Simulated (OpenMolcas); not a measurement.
**C4H2 (1,3-butadiyne) at HF/STO-3G**

Aim: the energy of C4H2 (1,3-butadiyne). 

Program for the calculation: OpenMolcas 26.06.

### 1 Starting point

C4H2: 6 atoms, total charge 0, spin state singlet. As SMILES, `C#CC#C`. The shape is that of a PBE0-D4/def2-TZVP optimisation.

Bond lengths: C1–C2 1.205 Å, C2–C3 1.364 Å, C3–C4 1.205 Å, C1–H5 1.064 Å, C4–H6 1.064 Å. Angles: C1–C2–C3 180.0°, C2–C3–C4 180.0°, C2–C1–H5 180.0°, C3–C4–H6 180.0°.

### 2 A single-point energy at HF/STO-3G

Contents of step1.inp:

```
&GATEWAY
  Coord
  6
  bohr
  C      2.68178593    -2.08283724     1.08602560
  C      0.96937281    -0.75311255     0.39253391
  C     -0.96958068     0.75277240    -0.39264729
  C     -2.68180483     2.08279944    -1.08604450
  H      4.19498413    -3.25775556     1.69878820
  H     -4.19475736     3.25811461    -1.69865592
  Basis
  STO-3G
  Group
  NoSym

&SEWARD

&SCF
  PrOrbitals
  0
```

Run with:

```bash
$ export MOLCAS_MEM=1860
$ pymolcas step1.inp > step1.log
```

The log of the run:

```text
--- Start Module: gateway ---

                                              &GATEWAY

                       available to each process: 1.9 GB of memory, 1 thread

++    Symmetry information:
      ---------------------

                    Character Table for C1

                             E
                    a        1  x, y, xy, Rz, z, xz, Ry, yz, Rx, I
--

++    Basis set information:
      ----------------------

      Basis set label: C.STO-3G.........

      Electronic valence basis set:
      ------------------
      Associated Effective Charge   6.000000 au
      Associated Actual Charge      6.000000 au
      Nuclear Model: Point charge

      Shell  nPrim  nBasis  Cartesian Spherical Contaminant
         s       6       2        X
         p       3       1        X

      Basis set label: H.STO-3G.........

      Electronic valence basis set:
      ------------------
      Associated Effective Charge   1.000000 au
      Associated Actual Charge      1.000000 au
      Nuclear Model: Point charge

      Shell  nPrim  nBasis  Cartesian Spherical Contaminant
         s       3       1        X
--

++    Molecular structure info:
      -------------------------

                    ************************************************
                    **** Cartesian Coordinates / bohr, angstrom ****
                    ************************************************

     Center  Label                x              y              z                     x              y              z
        1      C1               2.681786      -2.082837       1.086026              1.419140      -1.102190       0.574700
        2      C2               0.969373      -0.753113       0.392534              0.512970      -0.398530       0.207720
        3      C3              -0.969581       0.752772      -0.392647             -0.513080       0.398350      -0.207780
        4      C4              -2.681805       2.082799      -1.086045             -1.419150       1.102170      -0.574710
        5      H5               4.194984      -3.257756       1.698788              2.219890      -1.723930       0.898960
        6      H6              -4.194757       3.258115      -1.698656             -2.219770       1.724120      -0.898890

                    ***************************************
                    *    InterNuclear Distances / bohr    *
                    ***************************************

               1 C1            2 C2            3 C3            4 C4            5 H5            6 H6
    1 C1       0.000000
    2 C2       2.276281        0.000000
    3 C3       4.853827        2.577545        0.000000
    4 C4       7.130114        4.853832        2.276287        0.000000
    5 H5       2.011388        4.287669        6.865214        9.141501        0.000000
    6 H6       9.141502        6.865221        4.287676        2.011389       11.152890        0.000000

                    *******************************************
                    *    InterNuclear Distances / angstrom    *
                    *******************************************

               1 C1            2 C2            3 C3            4 C4            5 H5            6 H6
    1 C1       0.000000
    2 C2       1.204556        0.000000
    3 C3       2.568534        1.363978        0.000000
    4 C4       3.773094        2.568537        1.204559        0.000000
    5 H5       1.064380        2.268937        3.632915        4.837474        0.000000
    6 H6       4.837475        3.632918        2.268940        1.064381        5.901855        0.000000

                    **************************************
                    *    Valence Bond Angles / degree    *
                    **************************************
                          Atom centers                 Phi
                      2 C2       1 C1       5 H5       180.00
                      1 C1       2 C2       3 C3       180.00
                      2 C2       3 C3       4 C4       180.00
                      3 C3       4 C4       6 H6       180.00

           ***************************************************************
           *              Valence Dihedral Angles / degree               *
           ***************************************************************
                    Atom centers                       Phi1     Phi2     Theta
           3 C3       2 C2       1 C1       5 H5        180.00   180.00   -44.23
           1 C1       2 C2       3 C3       4 C4        180.00   180.00    22.23
           2 C2       3 C3       4 C4       6 H6        180.00   180.00   -52.94
--

            Nuclear Potential Energy             77.39497820 au

--- Stop Module: gateway /rc=_RC_ALL_IS_WELL_ ---

--- Start Module: seward ---

                                              &SEWARD

                       available to each process: 1.9 GB of memory, 1 thread

               SEWARD will generate:
                  Multipole Moment integrals up to order  2
                  Kinetic Energy integrals
                  Nuclear Attraction integrals (point charge)
                  One-Electron Hamiltonian integrals
                  Velocity integrals
                  Orbital angular momentum around ( -0.0000  -0.0001  -0.0000 )
                  Velocity quadrupole around ( -0.0000  -0.0001  -0.0000 )
                  Two-Electron Repulsion integrals

                   Integrals are discarded if absolute value <: 1.00E-14
                   Integral cutoff threshold is set to       <: 1.00E-16

            Nuclear Potential Energy             77.39497820 au

      Basis set specifications :
      Symmetry species         a
      Basis functions           22

--- Stop Module: seward /rc=_RC_ALL_IS_WELL_ ---

--- Start Module: scf ---

                                                &SCF

                       available to each process: 1.9 GB of memory, 1 thread

++    Input section:
      --------------

      Header of the integral files:

      Cartesian coordinates in angstrom:
      -----------------------------------------------------
      No.  Label        X            Y            Z
      -----------------------------------------------------
       1   C1         1.41914000  -1.10219000   0.57470000
       2   C2         0.51297000  -0.39853000   0.20772000
       3   C3        -0.51308000   0.39835000  -0.20778000
       4   C4        -1.41915000   1.10217000  -0.57471000
       5   H5         2.21989000  -1.72393000   0.89896000
       6   H6        -2.21977000   1.72412000  -0.89889000
      -----------------------------------------------------
      Nuclear repulsion energy =   77.39497820
--

++    Orbital specifications:
      -----------------------

      Symmetry species               1
                                     a
      Frozen orbitals                0
      Occupied orbitals             13
      Secondary orbitals             9
      Deleted orbitals               0
      Total number of orbitals      22
      Number of basis functions     22
--

      Molecular charge                           0.000

++    Optimization specifications:
      ----------------------------

      SCF Algorithm: Conventional
      Minimized density differences are used
      Number of density matrices in core                 5
      Maximum number of NDDO SCF iterations            400
      Maximum number of HF SCF iterations              400
      Threshold for SCF energy change             1.00E-09
      Threshold for density matrix                1.00E-04
      Threshold for Fock matrix                   1.50E-04
      Threshold for linear dependence             1.00E-09
      Threshold at which DIIS is turned on        1.50E-01
      Maximum depth in the DIIS procedure                5
      Maximum depth in the BFGS Hessian update          30
      Threshold at which QNR/C2DIIS is turned on  7.50E-02
      Threshold for Norm(delta) (QNR/C2DIIS)      1.00E-03
      All orbitals punched on: SCFORB
--

      Input vectors read from INPORB
      Orbital file label: *Guess orbitals

++ Convergence information
                                   SCF        iterations: Energy and convergence statistics

Iter     Tot. SCF        One-elec.       Two-elec.     Energy      Max Dij or  Max Fij      DNorm      TNorm      AccCon     Time
         Energy          Energy          Energy        Change      Delta Norm                                                in Sec.
   1  -150.562472859  -356.285384587   128.327933532   0.00E+00    1.04E-01*   1.35E-01*    6.67E+00   4.87E+01   None         0.
   2  -150.585769080  -356.850925974   128.870178698  -2.33E-02*   6.59E-02*   2.29E-02*    4.99E-01   4.88E+01   EDIIS        0.
   3  -150.586800044  -356.648054355   128.666276116  -1.03E-03*   1.17E-02*   1.13E-02*    2.17E-01   4.87E+01   c2DIIS       0.
   4  -150.589272563  -356.777984681   128.793733923  -2.47E-03*   4.28E-03*   1.84E-03*    2.23E-02   4.88E+01   QNRc2DIIS    0.
   5  -150.589298173  -356.769699918   128.785423549  -2.56E-05*   2.16E-03*   1.28E-03*    1.94E-03   4.87E+01   QNRc2DIIS    0.
   6  -150.589305591  -356.777287945   128.793004158  -7.42E-06*   3.72E-04    2.04E-04*    2.74E-04   4.88E+01   QNRc2DIIS    0.
   7  -150.589305888  -356.775809441   128.791525357  -2.98E-07*   3.82E-05    1.84E-05     1.48E-04   4.88E+01   QNRc2DIIS    0.
   8  -150.589305891  -356.775714613   128.791430526  -2.50E-09*   2.48E-06    1.49E-06     2.77E-05   4.88E+01   QNRc2DIIS    0.
   9  -150.589305891  -356.775724026   128.791439939  -1.32E-11    3.10E-07    1.85E-07     4.28E-06   4.88E+01   QNRc2DIIS    0.

       Convergence after   9 Iterations
--

 *****************************************************************************************************************************
 *                                             SCF/KS-DFT Program, Final results                                             *
 *                                                       Final Results                                                       *
 *****************************************************************************************************************************

::    Total SCF energy                               -150.5893058909
      One-electron energy                            -356.7757240260
      Two-electron energy                             128.7914399393
      Nuclear repulsion energy                         77.3949781957
      Kinetic energy (interpolated)                   149.6896701579
      Virial theorem                                    1.0060100054
      Total spin, S(S+1)                                0.0000000000
      Total spin, S                                     0.0000000000
      Max non-diagonal density matrix element           0.0000002291
      Max non-diagonal Fock matrix element              0.0000000337

      No orbitals printed

++    Molecular charges:
      ------------------

      Mulliken charges per centre
      ---------------------------

                C1      C2      C3      C4      H5      H6
      Total    6.0836  6.0337  6.0337  6.0836  0.8826  0.8826

      N-E     -0.0836 -0.0337 -0.0337 -0.0836  0.1174  0.1174

      Total electronic charge=   26.000000

      Total            charge=   -0.000000
--

++    Molecular properties:
      ---------------------

      Charge (e):
                      =   -0.0000
      Dipole Moment (debye):
      Origin of the operator (angstrom)=   -0.0000   -0.0000   -0.0000
                   X=  7.6110E-05               Y=  1.2985E-04               Z=  4.6995E-05           Total=  1.5768E-04
      Quadrupole Moment (debye*angstrom):
      Origin of the operator (angstrom)=   -0.0000   -0.0000   -0.0000
                  XX= -1.6572E+01              XY= -3.9454E+00              XZ=  2.0571E+00              YY= -1.8588E+01
                  YZ= -1.5977E+00              ZZ= -2.0819E+01
      In traceless form (debye*angstrom)
                  XX=  3.1315E+00              XY= -5.9181E+00              XZ=  3.0857E+00              YY=  1.0764E-01
                  YZ= -2.3965E+00              ZZ= -3.2391E+00
--

--- Stop Module: scf /rc=_RC_ALL_IS_WELL_ ---

.##################.
.# Happy landing! #.
.##################.

    Timing: Wall=1.21 User=0.90 System=0.30
```

Run time: 1.4 s. Hardware: 1 thread of Arm Neoverse V2, shared host; peak memory 0.37 GiB.

### 3 Results

At HF/STO-3G:

```
     quantity          value
 total energy  -150.58931 Eh
dipole moment         0.00 D
  HOMO energy       -8.20 eV
  LUMO energy        7.50 eV
HOMO–LUMO gap       15.70 eV
```

What this shows: Mulliken charges run from -0.08 on C1 to +0.12 on H5; they depend strongly on the basis.
